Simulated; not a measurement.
A run for the program: R-B2PLYP/def2-TZVPPD on CH4 (SMILES C). Files ending in .json are basis or fitting sets from the Basis Set Exchange.

Input:
```yaml
crystal:
  periodic: [false, false, false]
  atoms:
    - {symbol: C, position_ang: [0.02743030, -0.00824191, 0.12951029]}
    - {symbol: H, position_ang: [-0.21483922, -1.06688245, 0.21922513]}
    - {symbol: H, position_ang: [-0.37781956, 0.53287977, 0.98270348]}
    - {symbol: H, position_ang: [1.10976027, 0.11449448, 0.09975830]}
    - {symbol: H, position_ang: [-0.40412800, 0.38253489, -0.79103829]}
basis:
  gaussian:
    orbitals: def2-TZVPPD.json
hamiltonian:
  xc: {name: B2PLYP}
magnetization: {spin_polarized: false}
correlation: {electrons: outside_noble_gas}
scf: {lower_state_search: off}
```

It printed:

```
WARN dft: RAYON_NUM_THREADS=1 ignored (pool sized by the plan → 1); use --threads N
Functional definition: B2PLYP
these checks for a lower state are left out or cut short: stability, starts, cluster_reference, orbital_swaps, neighbouring_geometries, increment
integrals: 0.05 GiB planned
575 factors; integrals over basis functions are off by at most 1.1e-3 eV
mean field: 0.22 GiB planned
mean field evaluation 1: about -1097.1508 eV, gradient 3.6e1 eV
mean field evaluation 2: about -1097.1496 eV, gradient 3.6e1 eV
mean field evaluation 4: about -1099.9720 eV, gradient 6.7e-1 eV
mean field evaluation 8: about -1099.9735 eV, gradient 9.3e-4 eV
mean field -1099.97353135 eV, -40.4232816881 hartree, gradient 6.5e-7 eV, S^2 0.000000; 0 other end points of the search recorded, 0 dependent functions left out
1 core orbitals not correlated
reference -1099.97364382 eV, -40.4232858215 hartree; 4, 4 occupied and 100, 100 virtual orbitals, 575 factors
second order -6.46412689 eV of doubles, -0.00000000 eV of singles
Total energy: -1101.71895808 eV, -40.4874249375 hartree
Checks for a lower state left out: stability, starts, cluster_reference, orbital_swaps, neighbouring_geometries, increment
```

Self-consistency was reached.

Cost: very roughly 0.8 core-seconds.
